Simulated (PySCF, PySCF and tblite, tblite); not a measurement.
# C4H6O: a scan of ring puckering, part 2 of 4

PySCF and tblite. Atoms count from 0. The steps go on from the part before.

## (10) Shieldings, coordinate held at 35.4: PBE0/pcSseg-1

Job settings and geometry (Å):

```
{"job": {"kind": "nmr", "xc": "PBE0", "basis": "pcSseg-1", "every": 1, "pop": false}, "charge": 0, "multiplicity": 1}
O      1.795683     0.518876    -1.281210
C      0.989642     0.318323    -0.427159
C     -0.198114     1.065798     0.123075
C     -0.870346    -0.304833    -0.116942
C      0.467419    -0.948239     0.286355
H     -0.555743     1.937253    -0.424349
H     -0.108606     1.290525     1.179151
H     -1.110884    -0.469111    -1.163057
H     -1.736697    -0.540292     0.500879
H      0.737172    -1.916592    -0.129898
H      0.633714    -0.924633     1.355746
```

What it wrote:

```text
coarse grid: 9152 points
cycle   1  E = -230.7707489052  dE =  8.185e-01  |g| = 7.344e-01  |ddm| = 2.884e+00
cycle   2  E = -230.4628630128  dE =  3.079e-01  |g| = 1.478e+00  |ddm| = 1.996e+00
cycle   3  E = -230.8732533092  dE = -4.104e-01  |g| = 1.547e-01  |ddm| = 1.482e+00
cycle   4  E = -230.8785781102  dE = -5.325e-03  |g| = 4.981e-02  |ddm| = 1.502e-01
cycle   5  E = -230.8791381397  dE = -5.600e-04  |g| = 7.434e-03  |ddm| = 3.998e-02
cycle   6  E = -230.8791481470  dE = -1.001e-05  |g| = 3.044e-03  |ddm| = 7.021e-03
cycle   7  E = -230.8791502522  dE = -2.105e-06  |g| = 6.075e-04  |ddm| = 3.621e-03
final grid: 88272 points
cycle   8  E = -230.9215663890  dE = -8.140e-06  |g| = 1.294e-02  |ddm| = 2.525e-02
cycle   9  E = -230.9214705321  dE =  9.586e-05  |g| = 2.598e-02  |ddm| = 2.594e-02
cycle  10  E = -230.9215989591  dE = -1.284e-04  |g| = 1.557e-03  |ddm| = 1.829e-02
cycle  11  E = -230.9215994776  dE = -5.185e-07  |g| = 1.653e-04  |ddm| = 1.285e-03
cycle  12  E = -230.9215994836  dE = -5.998e-09  |g| = 4.696e-05  |ddm| = 2.215e-04
cycle  13  E = -230.9215994840  dE = -4.505e-10  |g| = 1.758e-05  |ddm| = 5.555e-05
converged SCF energy = -230.9215994840

GIAO shielding tensors (ppm)
atom      isotropic    diamagn.    paramagn.     s11        s22        s33       span
  0 O     -206.401     397.722    -604.123   -637.657   -326.482    344.936    982.593
  1 C       -6.313     249.482    -255.795   -103.572     -9.761     94.394    197.966
  2 C      136.329     253.287    -116.959     89.427    145.161    174.398     84.971
  3 C      172.406     249.241     -76.835    154.489    172.266    190.462     35.973
  4 C      135.117     253.354    -118.237     89.547    142.108    173.695     84.148
  5 H       29.261      30.172      -0.911     24.987     26.758     36.036     11.049
  6 H       28.682      30.673      -1.991     25.572     27.906     32.567      6.995
  7 H       30.593      30.475       0.118     26.952     27.366     37.460     10.508
  8 H       29.589      29.728      -0.139     25.989     26.707     36.071     10.083
  9 H       29.306      30.343      -1.036     25.133     26.820     35.965     10.832
 10 H       28.750      30.792      -2.041     25.706     27.922     32.624      6.918
```

Run time: 5.3 s. Hardware: 1 thread of Arm Neoverse V2, shared host; peak memory 0.52 GiB.

This run: HOMO -7.15 eV, LUMO -0.29 eV; dipole 3.11 D.

## (11) Shieldings, coordinate held at -29.1: PBE0/pcSseg-1

Job settings and geometry (Å):

```
{"job": {"kind": "nmr", "xc": "PBE0", "basis": "pcSseg-1", "every": 1, "pop": false}, "charge": 0, "multiplicity": 1}
O      2.079140     0.756929     0.594046
C      1.062257     0.376439     0.100675
C     -0.246989     1.026702    -0.282244
C     -0.863256    -0.268636     0.285066
C      0.429887    -0.998339    -0.123237
H     -0.367080     1.093723    -1.358979
H     -0.497044     1.979974     0.180808
H     -1.789019    -0.614097    -0.172253
H     -0.981299    -0.223608     1.363851
H      0.430626    -1.276039    -1.172000
H      0.786020    -1.825975     0.486858
```

What it wrote:

```text
coarse grid: 9152 points
cycle   1  E = -230.7777204744  dE =  8.004e-01  |g| = 7.351e-01  |ddm| = 2.889e+00
cycle   2  E = -230.4697665492  dE =  3.080e-01  |g| = 1.478e+00  |ddm| = 2.037e+00
cycle   3  E = -230.8808144393  dE = -4.110e-01  |g| = 1.561e-01  |ddm| = 1.517e+00
cycle   4  E = -230.8862570301  dE = -5.443e-03  |g| = 4.955e-02  |ddm| = 1.516e-01
cycle   5  E = -230.8868105323  dE = -5.535e-04  |g| = 7.347e-03  |ddm| = 4.022e-02
cycle   6  E = -230.8868202421  dE = -9.710e-06  |g| = 2.970e-03  |ddm| = 6.545e-03
final grid: 88272 points
cycle   7  E = -230.9287715334  dE =  1.193e-06  |g| = 1.504e-02  |ddm| = 2.412e-02
cycle   8  E = -230.9286449896  dE =  1.265e-04  |g| = 2.993e-02  |ddm| = 3.184e-02
cycle   9  E = -230.9288152763  dE = -1.703e-04  |g| = 2.078e-03  |ddm| = 2.203e-02
cycle  10  E = -230.9288162066  dE = -9.303e-07  |g| = 1.566e-04  |ddm| = 1.408e-03
cycle  11  E = -230.9288162122  dE = -5.591e-09  |g| = 3.617e-05  |ddm| = 2.052e-04
cycle  12  E = -230.9288162125  dE = -2.464e-10  |g| = 1.692e-05  |ddm| = 4.142e-05
converged SCF energy = -230.9288162125

GIAO shielding tensors (ppm)
atom      isotropic    diamagn.    paramagn.     s11        s22        s33       span
  0 O     -255.188     397.813    -653.001   -729.065   -366.925    330.427   1059.492
  1 C      -13.317     249.229    -262.546   -107.132    -26.424     93.604    200.736
  2 C      137.527     253.264    -115.737     92.337    146.206    174.037     81.700
  3 C      173.294     249.101     -75.806    155.670    175.528    188.684     33.014
  4 C      136.876     253.293    -116.417     92.189    144.801    173.636     81.447
  5 H       28.632      30.475      -1.843     25.977     27.291     32.628      6.651
  6 H       29.196      30.096      -0.900     24.899     27.049     35.639     10.740
  7 H       29.702      29.775      -0.073     26.339     26.867     35.899      9.561
  8 H       30.369      30.479      -0.110     26.961     27.216     36.931      9.971
  9 H       28.668      30.543      -1.875     26.037     27.312     32.657      6.620
 10 H       29.216      30.184      -0.968     24.972     27.080     35.596     10.624
```

It took 5.3 s on 1 thread of Arm Neoverse V2, shared host; peak memory 0.53 GiB.

This run: HOMO -7.19 eV, LUMO -0.41 eV; dipole 3.05 D.

## (12) Shieldings, coordinate held at -15.2: PBE0/pcSseg-1

Job settings and geometry (Å):

```
{"job": {"kind": "nmr", "xc": "PBE0", "basis": "pcSseg-1", "every": 1, "pop": false}, "charge": 0, "multiplicity": 1}
O      2.201557     0.758423     0.182197
C      1.087309     0.368219    -0.002602
C     -0.252963     1.047403    -0.187132
C     -0.908769    -0.290373     0.202939
C      0.438241    -1.001456    -0.024247
H     -0.422999     1.319030    -1.226922
H     -0.448303     1.916077     0.438560
H     -1.735821    -0.620069    -0.421553
H     -1.216442    -0.311635     1.245001
H      0.518144    -1.464477    -1.005525
H      0.778722    -1.710328     0.727753
```

What it wrote:

```text
coarse grid: 9152 points
cycle   1  E = -230.7819458285  dE =  7.804e-01  |g| = 7.402e-01  |ddm| = 2.933e+00
cycle   2  E = -230.4644159879  dE =  3.175e-01  |g| = 1.494e+00  |ddm| = 2.094e+00
cycle   3  E = -230.8869084587  dE = -4.225e-01  |g| = 1.603e-01  |ddm| = 1.569e+00
cycle   4  E = -230.8926802419  dE = -5.772e-03  |g| = 4.988e-02  |ddm| = 1.559e-01
cycle   5  E = -230.8932433388  dE = -5.631e-04  |g| = 7.132e-03  |ddm| = 4.043e-02
cycle   6  E = -230.8932523946  dE = -9.056e-06  |g| = 2.802e-03  |ddm| = 5.808e-03
final grid: 88272 points
cycle   7  E = -230.9347396424  dE = -4.007e-07  |g| = 1.446e-02  |ddm| = 2.427e-02
cycle   8  E = -230.9346214843  dE =  1.182e-04  |g| = 2.889e-02  |ddm| = 3.049e-02
cycle   9  E = -230.9347798718  dE = -1.584e-04  |g| = 2.039e-03  |ddm| = 2.127e-02
cycle  10  E = -230.9347807689  dE = -8.971e-07  |g| = 1.456e-04  |ddm| = 1.372e-03
cycle  11  E = -230.9347807737  dE = -4.815e-09  |g| = 3.027e-05  |ddm| = 1.790e-04
cycle  12  E = -230.9347807739  dE = -1.583e-10  |g| = 1.525e-05  |ddm| = 3.591e-05
converged SCF energy = -230.9347807739

GIAO shielding tensors (ppm)
atom      isotropic    diamagn.    paramagn.     s11        s22        s33       span
  0 O     -323.902     397.899    -721.800   -860.189   -415.011    303.495   1163.684
  1 C      -23.354     249.218    -272.571   -111.471    -54.153     95.563    207.033
  2 C      138.468     253.420    -114.951     98.687    146.666    170.053     71.366
  3 C      175.432     249.088     -73.657    158.956    180.568    186.771     27.814
  4 C      138.335     253.430    -115.095     98.608    146.431    169.966     71.358
  5 H       28.537      30.098      -1.562     25.753     27.020     32.836      7.083
  6 H       28.903      29.881      -0.978     24.671     27.459     34.578      9.907
  7 H       29.827      29.878      -0.051     26.929     26.979     35.572      8.643
  8 H       29.968      30.274      -0.306     26.581     27.406     35.916      9.335
  9 H       28.545      30.112      -1.567     25.769     27.024     32.841      7.073
 10 H       28.908      29.899      -0.991     24.690     27.466     34.569      9.879
```

Wall time 5.1 s (1 thread of Arm Neoverse V2, shared host); peak memory 0.53 GiB.

In short: HOMO -7.19 eV, LUMO -0.57 eV; dipole 2.97 D.

## (13) Shieldings, coordinate held at 0: PBE0/pcSseg-1

Job settings and geometry (Å):

```
{"job": {"kind": "nmr", "xc": "PBE0", "basis": "pcSseg-1", "every": 1, "pop": false}, "charge": 0, "multiplicity": 1}
O      2.216516     0.730938    -0.275952
C      1.088408     0.359309    -0.137220
C     -0.250901     1.063758    -0.095565
C     -0.926123    -0.304790     0.112008
C      0.448487    -0.997503     0.066166
H     -0.503329     1.580265    -1.019795
H     -0.348351     1.769832     0.727319
H     -1.599123    -0.596242    -0.690422
H     -1.444462    -0.406470     1.062093
H      0.604697    -1.685185    -0.763071
H      0.758263    -1.493869     0.984169
```

What it wrote:

```text
coarse grid: 9152 points
cycle   1  E = -230.7812724035  dE =  7.725e-01  |g| = 7.428e-01  |ddm| = 2.987e+00
cycle   2  E = -230.4590547331  dE =  3.222e-01  |g| = 1.502e+00  |ddm| = 2.091e+00
cycle   3  E = -230.8870328788  dE = -4.280e-01  |g| = 1.624e-01  |ddm| = 1.568e+00
cycle   4  E = -230.8929680835  dE = -5.935e-03  |g| = 5.012e-02  |ddm| = 1.572e-01
cycle   5  E = -230.8935378815  dE = -5.698e-04  |g| = 7.028e-03  |ddm| = 3.999e-02
cycle   6  E = -230.8935466741  dE = -8.793e-06  |g| = 2.693e-03  |ddm| = 5.535e-03
final grid: 88272 points
cycle   7  E = -230.9352742612  dE = -3.591e-08  |g| = 1.456e-02  |ddm| = 2.456e-02
cycle   8  E = -230.9351534081  dE =  1.209e-04  |g| = 2.919e-02  |ddm| = 3.064e-02
cycle   9  E = -230.9353150463  dE = -1.616e-04  |g| = 2.040e-03  |ddm| = 2.123e-02
cycle  10  E = -230.9353159458  dE = -8.996e-07  |g| = 1.483e-04  |ddm| = 1.373e-03
cycle  11  E = -230.9353159508  dE = -4.990e-09  |g| = 2.956e-05  |ddm| = 1.790e-04
cycle  12  E = -230.9353159510  dE = -1.547e-10  |g| = 1.513e-05  |ddm| = 3.843e-05
converged SCF energy = -230.9353159510

GIAO shielding tensors (ppm)
atom      isotropic    diamagn.    paramagn.     s11        s22        s33       span
  0 O     -348.078     397.891    -745.968   -907.258   -430.297    293.322   1200.579
  1 C      -26.815     249.599    -276.414   -112.751    -65.790     98.096    210.847
  2 C      138.364     253.741    -115.377    101.853    146.479    166.759     64.906
  3 C      176.806     249.451     -72.645    161.128    182.788    186.501     25.373
  4 C      138.377     253.740    -115.363    101.881    146.484    166.766     64.885
  5 H       28.595      29.848      -1.253     24.841     27.484     33.460      8.619
  6 H       28.594      29.847      -1.254     24.841     27.484     33.456      8.615
  7 H       29.840      30.029      -0.189     26.760     27.305     35.455      8.695
  8 H       29.840      30.034      -0.193     26.762     27.304     35.456      8.694
  9 H       28.594      29.848      -1.253     24.839     27.483     33.461      8.621
 10 H       28.594      29.853      -1.259     24.840     27.487     33.456      8.616
```

It took 5.2 s on 1 thread of Arm Neoverse V2, shared host; peak memory 0.53 GiB.

Key values: HOMO -7.18 eV, LUMO -0.63 eV; dipole 2.93 D.

## (14) Shieldings, coordinate held at 15.2: PBE0/pcSseg-1

Job settings and geometry (Å):

```
{"job": {"kind": "nmr", "xc": "PBE0", "basis": "pcSseg-1", "every": 1, "pop": false}, "charge": 0, "multiplicity": 1}
O      2.120770     0.660274    -0.733450
C      1.063598     0.339592    -0.277759
C     -0.236838     1.067438    -0.010795
C     -0.924383    -0.310596     0.016745
C      0.455429    -0.981396     0.151032
H     -0.555993     1.785053    -0.764361
H     -0.226545     1.559490     0.959726
H     -1.410491    -0.549027    -0.925505
H     -1.622295    -0.482454     0.833029
H      0.670845    -1.841993    -0.479256
H      0.714326    -1.224201     1.179553
```

What it wrote:

```text
coarse grid: 9152 points
cycle   1  E = -230.7821577083  dE =  7.790e-01  |g| = 7.399e-01  |ddm| = 2.933e+00
cycle   2  E = -230.4648195213  dE =  3.173e-01  |g| = 1.494e+00  |ddm| = 2.090e+00
cycle   3  E = -230.8870476336  dE = -4.222e-01  |g| = 1.602e-01  |ddm| = 1.564e+00
cycle   4  E = -230.8928108999  dE = -5.763e-03  |g| = 4.988e-02  |ddm| = 1.558e-01
cycle   5  E = -230.8933737826  dE = -5.629e-04  |g| = 7.134e-03  |ddm| = 4.041e-02
cycle   6  E = -230.8933828445  dE = -9.062e-06  |g| = 2.803e-03  |ddm| = 5.804e-03
final grid: 88272 points
cycle   7  E = -230.9347476845  dE =  1.087e-06  |g| = 1.476e-02  |ddm| = 2.395e-02
cycle   8  E = -230.9346234628  dE =  1.242e-04  |g| = 2.961e-02  |ddm| = 3.129e-02
cycle   9  E = -230.9347895463  dE = -1.661e-04  |g| = 2.009e-03  |ddm| = 2.175e-02
cycle  10  E = -230.9347904234  dE = -8.771e-07  |g| = 1.388e-04  |ddm| = 1.358e-03
cycle  11  E = -230.9347904278  dE = -4.382e-09  |g| = 2.973e-05  |ddm| = 1.711e-04
cycle  12  E = -230.9347904279  dE = -1.504e-10  |g| = 1.505e-05  |ddm| = 3.482e-05
converged SCF energy = -230.9347904279

GIAO shielding tensors (ppm)
atom      isotropic    diamagn.    paramagn.     s11        s22        s33       span
  0 O     -324.154     397.882    -722.036   -860.602   -415.231    303.371   1163.973
  1 C      -23.377     249.230    -272.607   -111.511    -54.116     95.495    207.006
  2 C      138.420     253.413    -114.994     98.656    146.619    169.984     71.327
  3 C      175.401     249.089     -73.688    158.899    180.566    186.739     27.839
  4 C      138.326     253.418    -115.092     98.613    146.404    169.961     71.347
  5 H       28.897      29.868      -0.971     24.667     27.453     34.569      9.903
  6 H       28.533      30.100      -1.567     25.750     27.019     32.830      7.080
  7 H       29.967      30.269      -0.302     26.582     27.408     35.912      9.330
  8 H       29.824      29.883      -0.058     26.928     26.980     35.566      8.639
  9 H       28.902      29.885      -0.983     24.679     27.463     34.564      9.885
 10 H       28.541      30.114      -1.573     25.760     27.025     32.837      7.076
```

It took 5.3 s on 1 thread of Arm Neoverse V2, shared host; peak memory 0.53 GiB.

In short: HOMO -7.19 eV, LUMO -0.57 eV; dipole 2.97 D.

## (15) Shieldings, coordinate held at 29.1: PBE0/pcSseg-1

Job settings and geometry (Å):

```
{"job": {"kind": "nmr", "xc": "PBE0", "basis": "pcSseg-1", "every": 1, "pop": false}, "charge": 0, "multiplicity": 1}
O      1.919946     0.566147    -1.124168
C      1.016801     0.321619    -0.384678
C     -0.214603     1.064936     0.078326
C     -0.896768    -0.310111    -0.074242
C      0.463428    -0.959380     0.242107
H     -0.562728     1.900447    -0.526987
H     -0.139532     1.365465     1.118617
H     -1.208495    -0.497792    -1.097636
H     -1.717613    -0.529088     0.606789
H      0.719941    -1.906239    -0.228808
H      0.659016    -1.004141     1.308305
```

What it wrote:

```text
coarse grid: 9152 points
cycle   1  E = -230.7775383642  dE =  8.004e-01  |g| = 7.351e-01  |ddm| = 2.889e+00
cycle   2  E = -230.4694282381  dE =  3.081e-01  |g| = 1.478e+00  |ddm| = 2.039e+00
cycle   3  E = -230.8806281367  dE = -4.112e-01  |g| = 1.561e-01  |ddm| = 1.519e+00
cycle   4  E = -230.8860683849  dE = -5.440e-03  |g| = 4.956e-02  |ddm| = 1.516e-01
cycle   5  E = -230.8866223809  dE = -5.540e-04  |g| = 7.348e-03  |ddm| = 4.022e-02
cycle   6  E = -230.8866320910  dE = -9.710e-06  |g| = 2.970e-03  |ddm| = 6.543e-03
final grid: 88272 points
cycle   7  E = -230.9287655857  dE = -9.968e-08  |g| = 1.511e-02  |ddm| = 2.585e-02
cycle   8  E = -230.9286379419  dE =  1.276e-04  |g| = 3.006e-02  |ddm| = 3.198e-02
cycle   9  E = -230.9288096075  dE = -1.717e-04  |g| = 2.060e-03  |ddm| = 2.215e-02
cycle  10  E = -230.9288105234  dE = -9.158e-07  |g| = 1.723e-04  |ddm| = 1.408e-03
cycle  11  E = -230.9288105301  dE = -6.744e-09  |g| = 3.506e-05  |ddm| = 2.098e-04
cycle  12  E = -230.9288105303  dE = -2.250e-10  |g| = 1.708e-05  |ddm| = 4.178e-05
converged SCF energy = -230.9288105303

GIAO shielding tensors (ppm)
atom      isotropic    diamagn.    paramagn.     s11        s22        s33       span
  0 O     -255.177     397.795    -652.972   -729.028   -366.913    330.410   1059.438
  1 C      -13.313     249.258    -262.571   -107.132    -26.428     93.620    200.752
  2 C      137.521     253.233    -115.712     92.316    146.189    174.057     81.741
  3 C      173.298     249.115     -75.817    155.696    175.520    188.676     32.980
  4 C      136.887     253.268    -116.381     92.211    144.822    173.629     81.419
  5 H       29.196      30.087      -0.891     24.902     27.048     35.638     10.737
  6 H       28.634      30.480      -1.846     25.976     27.295     32.631      6.655
  7 H       30.369      30.469      -0.100     26.959     27.216     36.931      9.972
  8 H       29.701      29.778      -0.077     26.338     26.865     35.899      9.561
  9 H       29.215      30.174      -0.958     24.972     27.080     35.594     10.623
 10 H       28.666      30.543      -1.877     26.035     27.307     32.656      6.621
```

Run time: 5.3 s. Hardware: 1 thread of Arm Neoverse V2, shared host; peak memory 0.53 GiB.

This run: HOMO -7.19 eV, LUMO -0.41 eV; dipole 3.05 D.

## (16) Couplings, coordinate held at -35.4: B3LYP/6-31G*+pcJ-1

Job settings and geometry (Å):

```
{"job": {"kind": "j", "xc": "B3LYP", "basis": {"default": "6-31G*", "H": "pcJ-1"}, "nuclei": ["H"], "every": 1, "pop": false}, "charge": 0, "multiplicity": 1}
O      1.984730     0.745825     0.776890
C      1.041227     0.381723     0.147176
C     -0.241890     1.016177    -0.325623
C     -0.830912    -0.258014     0.320734
C      0.424797    -0.998185    -0.171435
H     -0.349787     1.007248    -1.403692
H     -0.512152     1.991700     0.077439
H     -1.789915    -0.603619    -0.064896
H     -0.874473    -0.189543     1.403738
H      0.394044    -1.207780    -1.233044
H      0.785368    -1.860032     0.386234
```

What it wrote:

```text
coarse grid: 9152 points
cycle   1  E = -231.1265561891  dE =  7.965e-01  |g| = 7.968e-01  |ddm| = 2.930e+00
cycle   2  E = -230.7036246236  dE =  4.229e-01  |g| = 1.663e+00  |ddm| = 2.317e+00
cycle   3  E = -231.2486195891  dE = -5.450e-01  |g| = 2.040e-01  |ddm| = 1.761e+00
cycle   4  E = -231.2583186030  dE = -9.699e-03  |g| = 6.024e-02  |ddm| = 2.253e-01
cycle   5  E = -231.2591613911  dE = -8.428e-04  |g| = 9.823e-03  |ddm| = 5.373e-02
cycle   6  E = -231.2591806333  dE = -1.924e-05  |g| = 3.822e-03  |ddm| = 1.052e-02
cycle   7  E = -231.2591841779  dE = -3.545e-06  |g| = 7.108e-04  |ddm| = 4.594e-03
final grid: 88272 points
cycle   8  E = -231.2190069099  dE = -2.383e-05  |g| = 6.597e-03  |ddm| = 1.995e-02
cycle   9  E = -231.2189876980  dE =  1.921e-05  |g| = 1.160e-02  |ddm| = 1.404e-02
cycle  10  E = -231.2190166235  dE = -2.893e-05  |g| = 2.138e-03  |ddm| = 9.858e-03
cycle  11  E = -231.2190175261  dE = -9.025e-07  |g| = 1.336e-04  |ddm| = 1.819e-03
cycle  12  E = -231.2190175292  dE = -3.104e-09  |g| = 6.418e-05  |ddm| = 1.975e-04
cycle  13  E = -231.2190175301  dE = -9.820e-10  |g| = 1.719e-05  |ddm| = 7.535e-05
converged SCF energy = -231.2190175301

Indirect spin-spin couplings (Hz)
  i      j    bonds     total        FC       PSO       DSO        SD
  5 H    6 H    2    -12.136   -11.700     2.113    -2.549         -
  5 H    7 H    3     10.378    10.429     0.359    -0.409         -
  5 H    8 H    3     13.291    14.213     2.008    -2.930         -
  5 H    9 H    4      1.884     1.427    -0.944     1.401         -
  6 H    7 H    3      0.314     0.822     1.087    -1.596         -
  6 H    8 H    3      6.183     6.265     0.351    -0.434         -
  6 H    9 H    4     -0.177     0.532     1.454    -2.162         -
  6 H   10 H    4      9.593    10.278     1.589    -2.274         -
  7 H    8 H    2    -11.331   -10.861     2.027    -2.497         -
  7 H    9 H    3     10.232    10.295     0.385    -0.449         -
  7 H   10 H    3      0.235     0.764     1.119    -1.648         -
  8 H    9 H    3     13.391    14.321     2.010    -2.940         -
  8 H   10 H    3      6.400     6.473     0.338    -0.411         -
  9 H   10 H    2    -11.329   -10.864     2.150    -2.614         -
```

Run time: 5.7 s. Hardware: 1 thread of Arm Neoverse V2, shared host; peak memory 0.6 GiB.

This run: HOMO -6.62 eV, LUMO -0.28 eV; dipole 2.91 D.

(Part 2 of 4 ends here.)
